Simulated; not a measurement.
The input, for the program:

```yaml
crystal:
  periodic: [false, false, false]
  atoms:
    - {symbol: Ta, position_ang: [0.000000, 0.000000, 0.000000]}
    - {symbol: H, position_ang: [0.000000, 0.000000, 1.609000]}
basis:
  gaussian: {orbitals: def2-SVP}
correlation: {method: fic_mrcisd_q, electrons: outside_noble_gas, active_space: {window: {electrons: 2, orbitals: 4}}}
accuracy: high
```

```sh
$ dft run in.yaml --threads 1 --pin off --events-out ev --progress --plain --max-ram 2393MiB
```

Output:

```
695 factors; integrals over basis functions are off by at most 5.3e-9 eV
mean field evaluation 1: about -1543.0825 eV, gradient 1.6e1 eV
mean field evaluation 2: about -1543.0859 eV, gradient 1.6e1 eV
mean field evaluation 4: about -1544.2440 eV, gradient 2.1e0 eV
mean field evaluation 8: about -1544.3760 eV, gradient 2.5e-1 eV
mean field evaluation 16: about -1544.3813 eV, gradient 9.8e-1 eV
mean field evaluation 32: about -1539.2960 eV, gradient 9.6e0 eV
mean field evaluation 64: about -1541.3441 eV, gradient 2.7e-8 eV
mean field evaluation 96: about -1544.5106 eV, gradient 8.6e-1 eV
mean field evaluation 128: about -1544.3785 eV, gradient 1.2e-2 eV
mean field -1544.66574943 eV, -56.7654192795 hartree, gradient 1.2e-8 eV, S^2 0.000000; 9 other end points of the search recorded, 0 dependent functions left out; unrestricted orbitals would lower it
reference -1544.66574943 eV, -56.7654192795 hartree; 7, 7 occupied and 30, 30 virtual orbitals, 695 factors
state -1545.38697404 eV, -56.7919237951 hartree
contracted CI cycle   1: correlation 0.00000000 eV, 0.0000000000 hartree, residual 9.47e0 eV
...
contracted CI cycle  20: correlation -2.43982718 eV, -0.0896619951 hartree, residual 2.05e-4 eV
contracted CI cycle  21: correlation -2.43982718 eV, -0.0896619951 hartree, residual 1.06e-4 eV
contracted CI cycle  22: correlation -2.43982718 eV, -0.0896619951 hartree, residual 5.20e-5 eV
contracted CI cycle  23: correlation -2.43982718 eV, -0.0896619951 hartree, residual 2.56e-5 eV
contracted CI cycle  24: correlation -2.43982718 eV, -0.0896619951 hartree, residual 1.36e-5 eV
contracted CI cycle  25: correlation -2.43982718 eV, -0.0896619951 hartree, residual 6.90e-6 eV
contracted CI cycle  26: correlation -2.43982718 eV, -0.0896619951 hartree, residual 3.23e-6 eV
contracted CI cycle  27: correlation -2.43982718 eV, -0.0896619951 hartree, residual 1.73e-6 eV
contracted CI cycle  28: correlation -2.43982718 eV, -0.0896619951 hartree, residual 9.71e-7 eV
contracted CI cycle  29: correlation -2.43982718 eV, -0.0896619951 hartree, residual 5.26e-7 eV
state -1545.30673629 eV, -56.7889751120 hartree; corrected -1547.99972392 eV, -56.8879405823 hartree
state -1545.30673629 eV, -56.7889751120 hartree; corrected -1547.99972392 eV, -56.8879405823 hartree
the orbitals are reached from a further start. From the first start the search ends at -1545.38694606 eV, -56.7919227666 hartree
WARN: the results are in doubt because another end's mean lies 0.080 eV lower, and its corrected mean 0.068 eV higher
Total energy: -1547.99972392 eV, -56.8879405823 hartree
In doubt: another end's mean lies 0.080 eV lower, and its corrected mean 0.068 eV higher
```

Ran on 1 thread of Arm Neoverse V2, shared host: 7 s wall, 0.16 GiB peak host memory.
